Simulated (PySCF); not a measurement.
CH2F2, triplet, at the geometry of the source list (a higher spin typed on purpose: for a closed-shell molecule this is an excited state).

Here is a job for PySCF.
```python
from pyscf import gto, scf, dft

mol = gto.Mole()
mol.atom = '''
    F    -1.066300   -0.744400   -0.067500
    C    -0.002300    0.074600    0.008200
    F     1.109400   -0.676100   -0.088800
    H    -0.008300    0.572800    0.987100
    H    -0.032500    0.773100   -0.839000
'''
mol.basis = '3-21g'
mol.charge = 0
mol.spin = 2
mol.verbose = 4
mol.build()

mf = dft.UKS(mol)
mf.xc = 'wb97x_v'
mf.kernel()
```

Task: What does this run give for the number of basis functions, dipole moment, Mulliken (on the basis functions themselves) charges in atom order, nuclear repulsion energy?

Result: 
* **number of basis functions**: 31
* **dipole moment**: 1.10 D
* **Mulliken (on the basis functions themselves) charges in atom order**: F1 -0.18, C2 -0.28, F3 -0.18, H4 0.32, H5 0.32
* **nuclear repulsion energy**: 77.8198 Eh

These values belong to the state on which the SCF converged, which isn't shown to be the lowest.
